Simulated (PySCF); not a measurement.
These compounds are isomers of formula C$_{7}$H$_{8}$.

A. `InChI=1S/C7H8/c1-2-6-5-7(6)3-4-7/h1,6H,3-5H2/t6-/m0/s1`
B. SMILES C=C(C)C1=CC1=C
C. norbornadiene (SMILES C1=C[C@H]2C=C[C@@H]1C2)

Spectrum 1. $^{1}$H NMR (300 MHz, computed): δ 7.80 (s, 1H), 6.09 (m, 1H), 5.91 (m, 1H), 4.08 (m, 1H), 4.05 (m, 1H), 2.19 (s, 3H). $^{13}$C{$^{1}$H} NMR (computed): δ 147.7 (C), 137.1 (C), 135.5 (CH2), 133.3 (CH), 125.4 (C), 66.0 (CH2), 23.3 (CH3).

Spectrum 2. $^{1}$H NMR (300 MHz, computed): δ 1.71 (ddd, J = 8.9, 5.2, 3.0 Hz, 1H), 1.22 (d, J = 3.0 Hz, 1H), 1.18 (dd, J = 8.9, 5.6 Hz, 1H), 1.14 (m, 1H), 1.07 (t, J = 5.4 Hz, 1H), 0.97 (m, 1H), 0.89 (m, 1H), 0.85 (m, 1H). $^{13}$C{$^{1}$H} NMR (computed): δ 91.0 (C), 71.6 (CH), 19.8 (C), 19.4 (CH2), 11.0 (CH), 10.7 (CH2), 8.5 (CH2).

Spectrum 3. $^{1}$H NMR (300 MHz, computed): δ 7.21 (m, 4H), 3.47 (m, 2H), 2.19 (m, 2H). $^{13}$C{$^{1}$H} NMR (computed): δ 154.0 (CH), 82.0 (CH2), 53.6 (CH).

PySCF calculation with J: B3LYP/pcJ-1 (spin–dipole term left out of most H,H and C,H couplings), σ from GIAO-PBE0/pcSseg-1 and coordinates at the GFN2-xTB level; equivalent nuclei averaged, isolated molecule, non-relativistic Hamiltonian, one conformer.

References, each an isolated molecule treated in the same way: $^{1}$H, $^{13}$C against TMS. Multiplet labels drop J under 1 Hz and among equivalent protons, and merge close values. Unscaled 3J(H,H) run several per cent high. Where no couplings were computed, multiplicities follow the n + 1 count of equivalent neighbours, and m marks all less simple cases (inequivalent or close neighbours, rings, F or P nearby). Shifts are as computed. Against solution values, carbons near 30 ppm lie about +3 ppm off and those near 130 ppm about +5 ppm. Of 1211 compounds with measured shifts, 218 miss one by over three times the rms of a fit or turn the order of signals round; such compounds aren't used in these exercises.

Question: Which spectrum belongs to which compound?

Answer: 1–B, 2–A, 3–C.

- Spectrum 1 (B): 7 $^{13}$C signals; δC 147.7 is a fully substituted alkene carbon; δC 137.1 is a fully substituted alkene carbon.
- Spectrum 2 (A): 7 $^{13}$C signals; δC 91.0 is an alkyne carbon; δC 71.6 is a terminal alkyne carbon.
- Spectrum 3 (C): 3 $^{13}$C signals; δC 154.0 is an alkene CH; δC 53.6 is an allylic sp3 CH.

Wall times with 15 atoms in the input: PBE0/pcSseg-1 NMR shielding (3 runs), 14 to 20 s each; B3LYP/pcJ-1 indirect spin-spin coupling, 82 s. They ran on one thread of Arm Neoverse V1 or Arm Neoverse V2 (where recorded). Each time covers all that its run computed. Some hosts were shared with other jobs.
